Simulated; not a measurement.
# BH3N: rigid scan of one bond length from a Python script

How does the energy of BH3N change as one bond is stretched? The task is a rigid scan of one bond length, for BH3N. SMILES: B[NH].

Computed with an electronic-structure code through its Python package. Level of theory: CAM-B3LYP/cc-pVDZ.

### Step 1. Starting point

Bond lengths: B1–N2 1.508 Å, B1–H3 1.147 Å, B1–H4 1.171 Å, N2–H5 1.029 Å. Angles: B1–N2–H5 108.3°, N2–B1–H3 124.3°, N2–B1–H4 115.6°, H3–B1–H4 119.7°.

No structure file is read: the coordinates are typed or built in the script.

### Step 2. Script

Input file run_scan.py:

```python
"""Stretching a bond of BH3N, the rest held rigid."""

import dft as az
import numpy as np

BASIS = "cc-pVDZ"
FUNCTIONAL = "CAM-B3LYP"

GEOMETRY = """
B    -0.24110   -0.41890   -0.09680
N     0.89570    0.55060   -0.29900
H    -0.43510   -0.99450    0.87560
H    -1.02270   -0.46990   -0.96770
H     0.85300    1.25890    0.44640
"""

bh3n = az.Crystal.molecule()
for line in GEOMETRY.strip().splitlines():
    symbol, *xyz = line.split()
    bh3n = bh3n.atom(symbol, [float(v) for v in xyz])

symbols = [site.symbol for site in bh3n.cartesian_sites]
start = np.array([site.position_ang for site in bh3n.cartesian_sites])
axis = (start[4] - start[1]) / np.linalg.norm(start[4] - start[1])
moving = [4]
lengths, energies = [0.906, 0.947, 0.988, 1.029, 1.07, 1.111, 1.153, 1.214], []
for length in lengths:
    xyz = start.copy()
    xyz[moving] += (length - np.linalg.norm(start[4] - start[1])) * axis
    point = az.Crystal.molecule()
    for symbol, place in zip(symbols, xyz):
        point = point.atom(symbol, place.tolist())
    model = point.calculation()
    model = model.basis(gaussian=BASIS)
    model = model.functional(FUNCTIONAL)
    model = model.spin("collinear", total=1)
    summary = model.run(threads=1).report
    energies.append(summary["free_energy_ev"])
    print(f"r = {length:6.3f} A  E = {energies[-1]:.5f} eV  <S^2> = {abs(summary['mean_field']['state']['spin_squared']):.3f}")

# quartic fit about the minimum
fit = np.polynomial.Polynomial.fit(lengths, np.array(energies) - min(energies), 4).convert()
roots = [r.real for r in fit.deriv().roots() if abs(r.imag) < 1e-9 and fit.deriv(2)(r.real) > 0]
r_e = min(roots, key=lambda r: abs(r - lengths[int(np.argmin(energies))]))
print(f"minimum of the fit at {r_e:.4f} A, force constant {fit.deriv(2)(r_e):.2f} eV/A^2")
```

### Step 3. What the engine is handed

The engine receives this input (first run):

```yaml
crystal:
  periodic: [false, false, false]
  atoms:
    - { symbol: B, position_ang: [-0.2411, -0.4189, -0.0968] }
    - { symbol: "N", position_ang: [0.8957, 0.5506, -0.299] }
    - { symbol: H, position_ang: [-0.4351, -0.9945, 0.8756] }
    - { symbol: H, position_ang: [-1.0227, -0.4699, -0.9677] }
    - { symbol: H, position_ang: [0.8581092705682098, 1.1741483291929034, 0.3572091268959343] }
basis:
  gaussian:
    orbitals: cc-pVDZ
hamiltonian:
  xc: cam_b3lyp
magnetization:
  spin_polarized: true
  initial_magnetization: 1.0
```

### Step 4. The run

The run is started by

```bash
python run_scan.py
```

Log:

```text
r =  0.906 A  E = -2211.45526 eV  <S^2> = 0.755
r =  0.947 A  E = -2211.71040 eV  <S^2> = 0.755
r =  0.988 A  E = -2211.84717 eV  <S^2> = 0.755
r =  1.029 A  E = -2211.89210 eV  <S^2> = 0.755
r =  1.070 A  E = -2211.86606 eV  <S^2> = 0.755
r =  1.111 A  E = -2211.78552 eV  <S^2> = 0.756
r =  1.153 A  E = -2211.66006 eV  <S^2> = 0.756
r =  1.214 A  E = -2211.42227 eV  <S^2> = 0.756
minimum of the fit at 1.0325 A, force constant 41.30 eV/A^2
```

Wall time 5.7 s (1 thread of AMD EPYC 9R14 (Zen 4), shared host); peak memory 0.17 GiB.

### Step 5. Inputs of later runs

The engine's inputs for some of the other runs:

Run 2, against run 1:

```diff
@@ -8 +8 @@
-    - { symbol: H, position_ang: [0.8581092705682098, 1.1741483291929034, 0.3572091268959343] }
+    - { symbol: H, position_ang: [0.8564081448433716, 1.2023662999400435, 0.3869051249121962] }
```

Run 4, against run 1:

```diff
@@ -8 +8 @@
-    - { symbol: H, position_ang: [0.8581092705682098, 1.1741483291929034, 0.3572091268959343] }
+    - { symbol: H, position_ang: [0.8530058933936953, 1.258802241434324, 0.44629712094472007] }
```

Run 5, against run 1:

```diff
@@ -8 +8 @@
-    - { symbol: H, position_ang: [0.8581092705682098, 1.1741483291929034, 0.3572091268959343] }
+    - { symbol: H, position_ang: [0.8513047676688571, 1.2870202121814645, 0.47599311896098206] }
```

### Step 6. Run by run

From the records of these 8 runs:

```
run  distance (Å)  energy from run 4 (eV)  <S²>  SCF cycles  CPU time (s)
  1          0.91                  0.4368  0.76          18          0.63
  2          0.95                  0.1817  0.76          18          0.64
  3          0.99                  0.0449  0.76          18          0.63
  4          1.03                  0.0000  0.76          17          0.63
  5          1.07                  0.0260  0.76          18          0.66
  6          1.11                  0.1066  0.76          18          0.64
  7          1.15                  0.2320  0.76          17          0.63
  8          1.21                  0.4698  0.76          18          0.64
```

### Step 7. Outcome

| quantity | value |
| --- | --- |
| bond length at the fit's minimum | 1.0325 Å |
| runs compared | 8 |
| range of energy | 0.470 eV |
| lowest point, distance (Å) | 1.03 |

The lowest point, at 1.03, lies inside the range. The ends stand 0.437 and 0.47 eV above it. Reading the output:
- The rest of the molecule is held rigid at a force-field or estimated start geometry, and the basis set is modest; single-reference methods fail as a bond breaks.
- The species is open-shell (spin multiplicity 2).
